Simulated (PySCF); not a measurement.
Telling settings apart by their effects on wB97X-D/pcSseg-2 results

PySCF (NMR shieldings with GIAOs, density fitting), isolated neutral molecules in closed-shell states, PBE0-D3(BJ)/def2-TZVP geometries kept fixed through all settings. Starting from wB97X-D/pcSseg-2, one thing was changed at a time: the functional to KT3, the functional to PBE0, the functional to B97-2.

Changes against wB97X-D/pcSseg-2 in 7 molecules:

```csv
molecule,changed to,mean 1H shielding (ppm),mean 13C shielding (ppm),HOMO energy (eV)
N#CCCCl,KT3,-0.15,+0.5,+3.21
N#CCCCl,PBE0,-0.16,+0.1,+1.91
N#CCCCl,B97-2,-0.06,+0.1,+2.18
C[C@@H](Cl)C#N,KT3,-0.12,-0.1,+3.21
C[C@@H](Cl)C#N,PBE0,-0.14,-0.1,+1.91
C[C@@H](Cl)C#N,B97-2,-0.04,0.0,+2.17
CCCF,KT3,-0.05,-3.8,+3.39
CCCF,PBE0,-0.12,-0.3,+1.94
CCCF,B97-2,-0.01,-1.1,+2.19
C#CCCl,KT3,-0.29,+2.6,+3.10
C#CCCl,PBE0,-0.19,-0.3,+1.89
C#CCCl,B97-2,-0.09,+0.6,+2.14
C=C=CCl,KT3,-0.02,+7.1,+2.95
C=C=CCl,PBE0,-0.18,+0.3,+1.83
C=C=CCl,B97-2,-0.05,+2.0,+2.07
CC,KT3,-0.04,-4.7,+3.19
CC,PBE0,-0.11,-0.2,+1.94
CC,B97-2,-0.01,-1.7,+2.18
CC(C)F,KT3,-0.02,-2.9,+3.37
CC(C)F,PBE0,-0.10,-0.2,+1.94
CC(C)F,B97-2,0.00,-0.6,+2.20
```

For `O=C1CCC(=O)O1` the wB97X-D/pcSseg-2 run gave mean 1H shielding 28.94 ppm, mean 13C shielding 79.7 ppm, HOMO energy -10.31 eV. The changed runs lost their labels:

```json
{"run": "A", "mean 1H shielding (ppm)": "28.80", "mean 13C shielding (ppm)": "80.1", "HOMO energy (eV)": "-8.42"}
{"run": "B", "mean 1H shielding (ppm)": "28.88", "mean 13C shielding (ppm)": "82.8", "HOMO energy (eV)": "-6.94"}
{"run": "C", "mean 1H shielding (ppm)": "28.92", "mean 13C shielding (ppm)": "80.9", "HOMO energy (eV)": "-8.13"}
```

Task: Which run belongs to which change?

Result: A: PBE0; B: KT3; C: B97-2.

```tsv
run	change of mean 1H shielding (ppm), here / mean of the others	change of mean 13C shielding (ppm), here / mean of the others	change of HOMO energy (eV), here / mean of the others	next best match
A	-0.14 / -0.14	+0.4 / -0.1	+1.89 / +1.91	B97-2
B	-0.06 / -0.10	+3.1 / -0.2	+3.37 / +3.20	B97-2
C	-0.02 / -0.04	+1.2 / -0.1	+2.18 / +2.16	PBE0
```

Each run is given to the change whose mean effect on the other molecules lies nearest, every quantity measured in units of its scatter between molecules.

Task: Would one quantity have been enough? Give each run to the change with the nearest mean effect on that quantity alone.

Result: HOMO energy: 3 of 3 runs rightly; mean 1H shielding: 2 of 3 runs rightly; mean 13C shielding: 1 of 3 runs rightly.

Only sets that this rule tells apart clearly are shown.

Wall time of the runs with 7 to 11 atoms in the input: B97-2/pcSseg-2 NMR shielding (8 runs), 4.7 to 36 s each; PBE0/pcSseg-2 NMR shielding (8 runs), 5.8 to 39 s each; wB97X-D/pcSseg-2 NMR shielding (8 runs), 5.9 to 48 s each; KT3/pcSseg-2 NMR shielding (8 runs), 7.1 to 57 s each. They ran on one thread of various Arm Neoverse and Intel Xeon processors. This isn't a like-for-like benchmark. The hosts were shared, so the times are rough.
